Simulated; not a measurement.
Someone proposes this structure and relaxes it. [ethanol]+ (intended: bonds 1 C–C, 5 C–H, 1 C–O, 1 H–O), every atom displaced at random, sigma 0.10 A.

```xyz
9

C     -0.8565     0.1433     0.3916
C      0.5151    -0.4037    -0.4081
O      1.4551     0.2956    -0.1359
H     -1.7561    -0.2583    -0.1707
H     -1.2279     1.2097    -0.1025
H     -0.7472     0.2921     1.2320
H      0.6463    -1.4821    -0.1685
H      0.2787    -0.1946    -1.5220
H      1.6925     0.3981     0.8842
```
Charge +1, spin multiplicity 2.

Problem. Where does a relaxation with r2SCAN0/def2-TZVP, unrestricted as run take it?

Solution. After 12 energy evaluations the energy has fallen by 3.37 eV and the intended bonds are there. The end point (C1): minimum.

Final geometry:
Bonds (Å): C1–C2 1.735, C1–H4 1.085, C1–H5 1.081, C1–H6 1.082, C2–O3 1.319, C2–H7 1.086, C2–H8 1.087, O3–H9 0.971; angles (°): C2–C1–H4 99.1, C2–C1–H5 105.4, C2–C1–H6 105.4, H4–C1–H5 115.0, H4–C1–H6 114.8, H5–C1–H6 114.9, C1–C2–O3 105.4, C1–C2–H7 103.0, C1–C2–H8 99.7, O3–C2–H7 116.6, O3–C2–H8 110.9, H7–C2–H8 118.4, C2–O3–H9 114.0.

At the end point <S²> = 0.76. Bonds are judged by distance (1.2 times the sum of covalent radii, 1.32 for bridging hydrogen, 1.5 where pieces are held stiffly; atoms across a flat four-ring of two O, N, S or halogen bridges, and doubly bridged s-block atoms, are not joined).
